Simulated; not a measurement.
The input, for the program:

```yaml
crystal:
  periodic: [false, false, false]
  atoms:
    - {symbol: Br, position_ang: [0.000000, 0.000000, -1.613200]}
    - {symbol: H, position_ang: [0.000000, 0.000000, -0.192600]}
    - {symbol: Br, position_ang: [0.000000, 0.000000, 1.805800]}
basis:
  gaussian: {orbitals: cc-pVDZ}
magnetization: {spin_polarized: false, initial_magnetization: 1}
correlation: {method: sc_nevpt2, electrons: valence, active_space: {window: {electrons: 1, orbitals: 2}}}
output: {forces: true}
```

```sh
$ dft run in.yaml --threads 1 --pin off --events-out ev --progress --plain --max-ram 2393MiB
```

Log:

```
680 factors; integrals over basis functions are off by at most 1.1e-3 eV
mean field evaluation 1: about -140010.3601 eV, gradient 1.0e1 eV
mean field evaluation 2: about -140010.3611 eV, gradient 1.0e1 eV
mean field evaluation 4: about -140011.1564 eV, gradient 1.3e0 eV
mean field evaluation 8: about -140011.1722 eV, gradient 5.2e-4 eV
mean field evaluation 16: about -140011.1722 eV, gradient 4.5e-2 eV
mean field evaluation 32: about -140011.1931 eV, gradient 9.6e-5 eV
mean field evaluation 64: about -140011.1722 eV, gradient 2.6e-2 eV
mean field evaluation 96: about -140011.1791 eV, gradient 3.7e-2 eV
mean field evaluation 128: about -140011.1031 eV, gradient 4.7e0 eV
mean field -140011.19307859 eV, -5145.3164426429 hartree, gradient 1.2e-6 eV, S^2 0.750000; 11 other end points of the search recorded, 0 dependent functions left out
reference -140011.19307859 eV, -5145.3164426429 hartree; 36, 35 occupied and 23, 24 virtual orbitals, 680 factors
state -140011.19307859 eV, -5145.3164426429 hartree
state -140011.19307859 eV, -5145.3164426429 hartree; corrected -140018.13871826 eV, -5145.5716901929 hartree
WARN: 1 active orbitals are nearly empty or full. The corrections depend on them more than the energy does, and are more stable in an active space without them
the calculation of the forces begins
Error: an active orbital is full or empty, and SC-NEVPT2 has no forces then: leave it out of the active space
```

The run gave no result to rely on (stopped by an error).

Ran on 1 thread of Arm Neoverse V1, shared host: 21 s wall, 0.23 GiB peak host memory.
